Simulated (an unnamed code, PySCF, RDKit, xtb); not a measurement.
Complex: CH4O (SMILES CO) (first 6 atoms) with CH4O (SMILES CO); geometry from B3LYP-D3(BJ)/def2-TZVP, rigid monomers moved along the line of their centres of mass till O2···H12 is 1.71 Å.
(charge 0, multiplicity 1):
```xyz
12

C      0.6797     0.1544    -0.0606
O     -0.5137     0.2117     0.7240
H      1.0178    -0.8747    -0.2069
H      1.4433     0.6947     0.4946
H      0.5400     0.6363    -1.0319
H     -1.2129    -0.2705     0.2708
C      0.4684     0.2060     3.9737
O      0.3673    -0.8299     3.0158
H      1.0670     1.0515     3.6120
H      0.9623    -0.2071     4.8536
H     -0.5135     0.5867     4.2799
H     -0.0580    -0.4718     2.2201
```

Monomers are frozen at their geometry in the pair; levels with a basis set take the counterpoise correction. Rows marked so take none. RDKit's UFF carries no charges.

Frozen-core correlation. Rows in 6-31G* carry no dispersion term and start afresh at each structure (6-31G* with six Cartesian d functions). MP2/6-31G* freezes PySCF's default core.

Run with the unnamed code with Gaussian orbitals; PySCF for 6-31G* rows, the dispersion terms; RDKit for the force fields; xtb for the GFN methods. Each number belongs to the level named beside it.

| level | interaction energy (kcal/mol) |
|---|---|
| UFF | 87.19 |
| GFN1-xTB | -3.59 |
| HF/6-31G* | -2.46 |
| HF/6-31G* (no counterpoise) | -4.15 |
| B3LYP/6-31G* | -4.17 |
| B3LYP-D3(BJ)/def2-TZVPPD | -5.18 |
| PBE0-D4/def2-TZVPPD | -5.40 |
| MP2/6-31G* (no counterpoise) | -7.10 |
| CCSD(T)/aug-cc-pVDZ | ___ |

Q: Fill in the missing entries.

A: 
- CCSD(T)/aug-cc-pVDZ, interaction energy (kcal/mol): -3.90
